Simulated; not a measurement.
**BSiH (singlet): the correlation ladder at distance B2–H3 = 1.913 Å, 6-31G**

One table from this session's results is given with a row withheld; the runs are named, their logs left out.

Method: 6-31G, core rule «outside noble gas», up to 6 orbitals frozen; program: unnamed code, Gaussian basis.

The runs, in order: UHF; CCSD(T) on RHF; CCSD(T) on UHF; BCCD(T) on RHF; CISD; CCSDT(Q) on RHF; CCSDT(Q) on UHF; CISDTQ; CCSDTQ on RHF; CCSDTQ on UHF; CASSCF and MRCISD+Q, 2 electrons in 2 orbitals; CASSCF and NEVPT2, 2 electrons in 2 orbitals; CASSCF and MRCISD+Q, 8 electrons in 9 orbitals; CASSCF and MRCISD+Q(relaxed), 8 electrons in 9 orbitals; CASSCF and NEVPT2, 8 electrons in 9 orbitals; Full CI.

20 further runs of the same task are left out: 2 for a known fault of the program, 16 that didn't finish, 2 set aside as unsound or not needed.

## The geometry

The geometry derives from a PBE0/def2-TZVP stationary point (not a proven minimum). One bond is set to the value named and the two fragments are kept rigid.

3 atoms, charge 0, spin multiplicity 1.

Atoms are counted from 1 here; the program's logs count them from 0.

Bond lengths: Si1–B2 1.895 Å.

As a file:

```mol
BHSi
  3D, bonds by distance, orders not assigned

  3  1  0  0  0  0  0  0  0  0999 V2000
    0.0000    0.0000   -1.9011 Si  0  0
    0.0000    0.0000   -0.0060 B   0  0
    0.0000    0.0000    1.9070 H   0  0
  1  2  8  0
M  END
```

Set-up of the first run:

Input file in.yaml:

```yaml
crystal:
  periodic: [false, false, false]
  atoms:
    - {symbol: Si, position_ang: [0.000000, 0.000000, -1.901099]}
    - {symbol: B, position_ang: [0.000000, 0.000000, -0.005951]}
    - {symbol: H, position_ang: [0.000000, 0.000000, 1.907049]}
basis:
  gaussian: {orbitals: 6-31G}
magnetization: {spin_polarized: true, initial_magnetization: 0}
hamiltonian: {xc: hf}
output: {orbitals: {seedname: orbitals}}
```

Started as:

```console
> dft run in.yaml --threads 1 --pin off --events-out ev --progress --plain --max-ram 2393MiB
```

Among the steps run: UHF; CCSD(T) on RHF; CCSD(T) on UHF; BCCD(T) on RHF; CISD; CCSDT(Q) on RHF; CCSDT(Q) on UHF; CISDTQ; CCSDTQ on RHF; CCSDTQ on UHF; CASSCF and MRCISD+Q, 2 electrons in 2 orbitals; CASSCF and NEVPT2, 2 electrons in 2 orbitals; CASSCF and MRCISD+Q, 8 electrons in 9 orbitals; CASSCF and MRCISD+Q(relaxed), 8 electrons in 9 orbitals; CASSCF and NEVPT2, 8 electrons in 9 orbitals; Full CI.

One table of the session follows, with a row left open; its other results are not shown here.

It belongs to the step «Misses and costs». 

| method | from FCI (kcal/mol) |
| --- | --- |
| RHF | +91.75 |
| RMP2 | ? |
| CISD | +13.50 |
| RCCSD | +5.91 |
| RCCSD(T) | +2.75 |
| BCCD(T) | +2.77 |
| RCCSDT | +1.39 |
| CISDTQ | +1.86 |
| RCCSDT(Q) | +0.53 |
| RCCSDTQ | +0.08 |
| CASSCF valence | +16.98 |
| NEVPT2 valence | +4.83 |
| MRCISD valence | +0.42 |
| MRCISD+Q valence | +0.07 |
| MRCISD+Q(relaxed) valence | -0.08 |
| FCI | 0 |

Estimate the missing values for RMP2.

The run gave: from FCI (kcal/mol): +29.27. In the column «from FCI (kcal/mol)» it lies between CASSCF valence (+16.98) and RHF (+91.75).

Not comparable, so not listed: CASSCF and MRCISD+Q, 2 electrons in 2 orbitals (they don't share determinant, frozen orbitals or solution with the rows shown, or repeat one).

Limits of these values: The report flags that the cluster equations may have other roots. Left out of the table: CASSCF pair, NEVPT2 pair (the active space lost an orbital or holds another state than full CI finds). Left out of the table: UHF, UMP2, UCCSD, UCCSD(T), UCCSDT, UCCSDT(Q), UCCSDTQ (another determinant or state than the rows shown). The program flags RCCSDT(Q), RCCSDTQ as in doubt, so those rows may rest on another solution; read them beside their warnings. MRCISD+Q(relaxed) valence falls below full CI: the +Q correction isn't variational, and the cores differ from full CI's. Warnings in the runs' records: large orbital response, passed over end.

Time and hardware: 16 timed runs behind this (inputs of 3 atoms) took 0.3 to 31 s of wall time each (median 2 s), on one thread of Arm Neoverse V2. For example: BCCD(T)/6-31G, 0.3 s; CCSD(T)/6-31G (2 runs), 0.36 to 2.5 s each; CCSDT(Q)/6-31G (2 runs), 0.72 to 5.5 s each; CCSDTQ/6-31G (2 runs), 7 to 31 s each. This isn't a like-for-like benchmark. The hosts were shared, so the times are rough. The program was a development build.
